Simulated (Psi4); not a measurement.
# M06-L/d-aug-cc-pVDZ (sweep point 5) run of OF2 (oxygen difluoride)

What is the vertical ionisation energy of OF2 (oxygen difluoride) at M06-L/d-aug-cc-pVDZ (sweep point 5)? The job is set up through a Python script.

Program for the calculation: Psi4 1.11.

## (1) The system as given

OF2: 3 atoms, total charge 0, spin state singlet. SMILES: `FOF`. The shape is that of a GFN2-xTB optimisation.

Bond lengths: F1–O2 1.366 Å, O2–F3 1.366 Å. Angles: F1–O2–F3 106.0°.

## (2) A single-point energy at M06-L/d-aug-cc-pVDZ (sweep point 5)

calc.py

```python
import psi4

psi4.set_memory('1600 MB')
psi4.set_num_threads(1)
psi4.set_output_file('run.log', False)

geom = psi4.geometry("""
F      1.80693722    -0.62461118     0.92766655
O      0.00137950     1.02971177     0.11351585
F     -1.80831672    -0.40510059    -1.04118240
units au
symmetry c1
""")

options = {'basis': 'd-aug-cc-pVDZ', 'puream': True, 'scf_type': 'pk', 'dft_radial_points': 99, 'dft_spherical_points': 590}
psi4.set_options(options)

energy_value, wavefunction = psi4.energy("M06-L", molecule=geom, return_wfn=True)
print('E =', round(energy_value, 9))
```

Command:

```bash
$ python calc.py
```

run.log:

```text
[...]
  Running in c1 symmetry.
[...]
  Nuclear repulsion =   75.433387308923216
[...]
  Multiplicity = 1
[...]
  Nalpha       = 13
  Nbeta        = 13
[...]
    Number of basis functions: 96
[...]
   @RKS iter   1:  -274.64565983299656   -2.52016e-01   2.83807e-03 DIIS/ADIIS
[...]
   @RKS iter   8:  -274.66668249294548   -2.75909e-08   9.77225e-07 DIIS
[...]
    Orbital Energies [Eh]
    ---------------------
    Doubly Occupied:
       1A    -24.611212     2A    -24.611022     3A    -19.199704
       4A     -1.344692     5A     -1.232348     6A     -0.920471
       7A     -0.608949     8A     -0.548012     9A     -0.515417
      10A     -0.424173    11A     -0.414258    12A     -0.411938
      13A     -0.285833
[...]
  @RKS Final Energy:  -274.66668249294548
   => Energetics <=
    Nuclear Repulsion Energy =             75.4333873089232156
    One-Electron Energy =                -531.0658974260805962
    Two-Electron Energy =                 210.2424401362248716
    DFT Exchange-Correlation Energy =     -29.2766125120129495
    Empirical Dispersion Energy =           0.0000000000000000
    VV10 Nonlocal Energy =                  0.0000000000000000
    Total Energy =                       -274.6666824929454833
[...]
 Multipole Moments:
 ------------------------------------------------------------------------------------
     Multipole            Electronic (a.u.)      Nuclear  (a.u.)        Total (a.u.)
 ------------------------------------------------------------------------------------
 L = 1.  Multiply by 2.5417464519 to convert [e a0] to [Debye]
 Dipole X            :         -0.0196823            0.0249991            0.0053168
 Dipole Y            :         -0.3809169            0.4617161            0.0807992
 Dipole Z            :          0.0000000           -0.0000000            0.0000000
 Magnitude           :                                                    0.0809739
[...]
```

Standard output:

```text
E = -274.666682493
```

Run time: 13 s. Hardware: 1 thread of Intel Xeon Platinum 8488C (Sapphire Rapids), shared host; peak memory 0.79 GiB.

## (3) The doublet cation, same level

job.py

```python
import psi4

psi4.set_memory(1600000000)
psi4.set_num_threads(1)
psi4.core.set_output_file('output.dat', False)

m = psi4.geometry("""
1 2
F      1.80693722    -0.62461118     0.92766655
O      0.00137950     1.02971177     0.11351585
F     -1.80831672    -0.40510059    -1.04118240
units bohr
symmetry c1
""")

options = {'reference': 'uks', 'puream': True, 'scf_type': 'pk', 'dft_radial_points': 99, 'dft_spherical_points': 590, 'maxiter': 150}
psi4.set_options(options)

e = psi4.energy('m06-l/d-aug-cc-pVDZ')
print(f'm06-l/d-aug-cc-pVDZ energy: {e:.10f} Eh')
```

Command:

```bash
$ python job.py
```

output.dat:

```text
[...]
  Running in c1 symmetry.
[...]
  Nuclear repulsion =   75.433387308923216
[...]
  Multiplicity = 2
[...]
  Nalpha       = 13
  Nbeta        = 12
[...]
    Number of basis functions: 96
[...]
   @UKS iter   1:  -274.11807647463212    2.75567e-01   4.74931e-03 ADIIS/DIIS
[...]
   @UKS iter  10:  -274.19769161434982   -2.18706e-08   3.71368e-07 DIIS
[...]
   @S^2 Observed:                7.540604536E-01
[...]
    Orbital Energies [Eh]
    ---------------------
    Alpha Occupied:
       1A    -25.030314     2A    -25.030059     3A    -19.693686
       4A     -1.755541     5A     -1.622263     6A     -1.342087
       7A     -1.006934     8A     -0.948236     9A     -0.943507
      10A     -0.818590    11A     -0.796880    12A     -0.787058
      13A     -0.729201
    Alpha Virtual:
      14A     -0.527841    15A     -0.485279    16A     -0.191562
      17A     -0.139706    18A     -0.136033    19A     -0.135872
      20A     -0.083323    21A     -0.079126    22A     -0.076737
      23A     -0.071991    24A     -0.070749    25A     -0.054475
[...]
  @UKS Final Energy:  -274.19769161434982
   => Energetics <=
    Nuclear Repulsion Energy =             75.4333873089232156
    One-Electron Energy =                -520.6919945330112114
    Two-Electron Energy =                 199.8260921796317291
    DFT Exchange-Correlation Energy =     -28.7651765698935336
    Empirical Dispersion Energy =           0.0000000000000000
    VV10 Nonlocal Energy =                  0.0000000000000000
    Total Energy =                       -274.1976916143498215
[...]
 Multipole Moments:
 ------------------------------------------------------------------------------------
     Multipole            Electronic (a.u.)      Nuclear  (a.u.)        Total (a.u.)
 ------------------------------------------------------------------------------------
 L = 1.  Multiply by 2.5417464519 to convert [e a0] to [Debye]
 Dipole X            :         -0.0103068            0.0249991            0.0146924
 Dipole Y            :         -0.2052708            0.4617161            0.2564453
 Dipole Z            :          0.0000000           -0.0000000            0.0000000
 Magnitude           :                                                    0.2568658
[...]
```

On the terminal:

```text
m06-l/d-aug-cc-pVDZ energy: -274.1976916143 Eh
```

Run time: 21 s. Hardware: 1 thread of Intel Xeon Platinum 8488C (Sapphire Rapids), shared host; peak memory 0.79 GiB.

## (4) Results

Level: M06-L/d-aug-cc-pVDZ (sweep point 5).

| quantity | value |
| --- | --- |
| singlet OF2: total energy | -274.66668 Eh |
| singlet OF2: dipole moment | 0.21 D |
| singlet OF2: HOMO energy | -7.78 eV |
| singlet OF2: LUMO energy | -3.16 eV |
| singlet OF2: HOMO–LUMO gap | 4.62 eV |
| doublet cation: total energy | -274.19769 Eh |
| doublet cation: HOMO energy (highest over α and β) | -19.84 eV |
| doublet cation: LUMO energy (lowest over α and β) | -17.65 eV |
| doublet cation: ⟨S²⟩ | 0.754 |
| vertical ionisation energy (to the doublet cation) | 12.762 eV |

In words: Removing an electron at fixed nuclei costs 12.76 eV (294 kcal/mol). The negative HOMO energy of the first species, 7.78 eV, lies 4.98 eV below that difference.
